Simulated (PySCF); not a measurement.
# BF (SMILES [B]F): MP2/def2-QZVP

Aim: the vertical ionisation energy of BF at MP2/def2-QZVP, from 2 runs. Input form: a Python script.

The calculation is run with PySCF 2.14.0.

### 1 The molecule

BF: 2 atoms, total charge 0, spin state singlet. As SMILES, `[B]F`. The shape is that of a PBE0-D4/def2-TZVP optimisation.

Bond lengths: B1–F2 1.263 Å.

### 2 The energy at MP2/def2-QZVP

job.py reads:

```python
from pyscf import gto, mp

mol = gto.Mole()
mol.atom = [
    ('B', (0.000000, -0.000000, -0.009350)),
    ('F', (-0.000000, 0.000000, 1.253740)),
]
mol.max_memory = 1860
mol.basis = 'def2-qzvp'
mol.verbose = 4
mol.build()

calc0 = mol.RHF()
calc0.conv_tol = 1e-10
calc0.kernel()
if not calc0.converged:
    calc0 = calc0.newton().run(calc0.mo_coeff, calc0.mo_occ)

pt = mp.MP2(calc0, frozen=2).run()
energy = pt.e_tot
print('Final energy', energy)
```

The run is started by

```sh
$ OMP_NUM_THREADS=1 python job.py
```

The log of the run:

```text
PySCF version 2.14.0

[INPUT] num. atoms = 2
[INPUT] num. electrons = 14
[INPUT] charge = 0
[INPUT] spin (= nelec alpha-beta = 2S) = 0
[INPUT] symmetry False subgroup None
[INPUT] Mole.unit = angstrom
[INPUT] Symbol           X                Y                Z      unit          X                Y                Z       unit  Magmom
[INPUT]  1 B      0.000000000000   0.000000000000  -0.009350000000 AA    0.000000000000   0.000000000000  -0.017668939265 Bohr   0.0
[INPUT]  2 F      0.000000000000   0.000000000000   1.253740000000 AA    0.000000000000   0.000000000000   2.369225231412 Bohr   0.0

nuclear repulsion = 18.8529514851673
number of shells = 34
number of NR pGTOs = 154
number of NR cGTOs = 114
basis = def2-qzvp
ecp = {}

******** <class 'pyscf.scf.hf.RHF'> ********
method = RHF
initial guess = minao
damping factor = 0
level_shift factor = 0
DIIS = <class 'pyscf.scf.diis.CDIIS'>
diis_start_cycle = 1
diis_space = 8
diis_damp = 0
SCF conv_tol = 1e-10
SCF conv_tol_grad = None
SCF max_cycles = 50
direct_scf = True
direct_scf_tol = 1e-13
Set gradient conv threshold to 1e-05
Initial guess from minao.
init E= -124.197827298456
  HOMO = -0.296913945878089  LUMO = 0.0494632132809597  gap/eV = 9.42540
cycle= 1 E= -124.132597238727  delta_E= 0.0652  |g|= 0.405  |ddm|= 0.888
  HOMO = -0.431450614449588  LUMO = 0.0600000914512455  gap/eV = 13.37305
cycle= 2 E= -124.157858973191  delta_E= -0.0253  |g|= 0.269  |ddm|= 0.293
  HOMO = -0.412530613091963  LUMO = 0.0669580557086812  gap/eV = 13.04755
cycle= 3 E= -124.167668385916  delta_E= -0.00981  |g|= 0.0309  |ddm|= 0.085
  HOMO = -0.404085706635755  LUMO = 0.0710410157596037  gap/eV = 12.92886
cycle= 4 E= -124.168046942167  delta_E= -0.000379  |g|= 0.00808  |ddm|= 0.0492
  HOMO = -0.404850535546228  LUMO = 0.0704616406450731  gap/eV = 12.93390
cycle= 5 E= -124.168075127026  delta_E= -2.82e-05  |g|= 0.00173  |ddm|= 0.0153
  HOMO = -0.4049767237398  LUMO = 0.0703157935306783  gap/eV = 12.93337
cycle= 6 E= -124.168076513908  delta_E= -1.39e-06  |g|= 0.000389  |ddm|= 0.00282
  HOMO = -0.404961972478699  LUMO = 0.0703041643242589  gap/eV = 12.93265
cycle= 7 E= -124.168076600487  delta_E= -8.66e-08  |g|= 6.43e-05  |ddm|= 0.000562
  HOMO = -0.404959153667676  LUMO = 0.0703046729660897  gap/eV = 12.93259
cycle= 8 E= -124.168076602065  delta_E= -1.58e-09  |g|= 7.61e-06  |ddm|= 0.000122
  HOMO = -0.404959592415999  LUMO = 0.0703044924455755  gap/eV = 12.93259
cycle= 9 E= -124.168076602092  delta_E= -2.69e-11  |g|= 1.06e-06  |ddm|= 1.34e-05
  HOMO = -0.40495959251027  LUMO = 0.0703044905849285  gap/eV = 12.93259
Extra cycle  E= -124.168076602093  delta_E= -4.55e-13  |g|= 3.6e-07  |ddm|= 3.03e-06
converged SCF energy = -124.168076602093

******** <class 'pyscf.mp.mp2.RMP2'> ********
nocc = 5, nmo = 112
frozen orbitals 2
E(RMP2) = -124.516848807884  E_corr = -0.348772205791333
E(SCS-RMP2) = -124.514681872831  E_corr = -0.346605270738939
E_corr(same-spin) = -0.0829862033199925
E_corr(oppo-spin) = -0.26578600247134
Final energy -124.51684880788389
```

Run time: 4.5 s. Hardware: 1 thread of Arm Neoverse N1, shared host; peak memory 0.31 GiB.

### 3 The doublet cation, same level

input.py reads:

```python
from pyscf import gto, mp

mol = gto.Mole()
mol.atom = '''
B      0.000000     0.000000    -0.017669
F      0.000000     0.000000     2.369225
'''
mol.unit = 'bohr'
mol.basis = 'def2-qzvp'
mol.max_memory = 1860
mol.spin = 1
mol.verbose = 3
mol.charge = 1
mol.build()

myscf = mol.UHF()
myscf.conv_tol = 1e-10
myscf.kernel()
if not myscf.converged:
    myscf = myscf.newton().run(myscf.mo_coeff, myscf.mo_occ)

pt = mp.MP2(myscf, frozen=2).run()
energy = pt.e_tot
print(f'total energy: {energy:.8f} hartree')
```

The run is started by

```sh
$ OMP_NUM_THREADS=1 python input.py
```

The log of the run:

```text
converged SCF energy = -123.802652937559  <S^2> = 0.75331545  2S+1 = 2.0033127
E(UMP2) = -124.119052113018  E_corr = -0.316399175458488
E(SCS-UMP2) = -124.111772665662  E_corr = -0.309119728102747
total energy: -124.11905211 hartree
```

Wall time 7.5 s (1 thread of Arm Neoverse N1, shared host); peak memory 0.31 GiB.

### 4 Results

Level: MP2/def2-QZVP, 2 core orbitals frozen.

| quantity | value |
| --- | --- |
| singlet BF: total energy | -124.51685 Eh |
| singlet BF: dipole moment (Hartree–Fock density) | 0.87 D |
| singlet BF: HOMO energy (Hartree–Fock orbitals) | -11.02 eV |
| singlet BF: LUMO energy (Hartree–Fock orbitals) | 1.91 eV |
| singlet BF: HOMO–LUMO gap (Hartree–Fock orbitals) | 12.93 eV |
| singlet BF: correlation energy (2 core orbitals frozen) | -348.8 mEh |
| doublet cation: total energy | -124.11905 Eh |
| doublet cation: HOMO energy (Hartree–Fock orbitals) (highest over α and β) | -24.22 eV |
| doublet cation: LUMO energy (Hartree–Fock orbitals) (lowest over α and β) | -9.11 eV |
| doublet cation: correlation energy (2 core orbitals frozen) | -316.4 mEh |
| doublet cation: ⟨S²⟩ of the reference determinant | 0.753 |
| vertical ionisation energy (to the doublet cation) | 10.825 eV |

**Reading.** Removing an electron at fixed nuclei costs 10.82 eV (1044 kJ/mol).
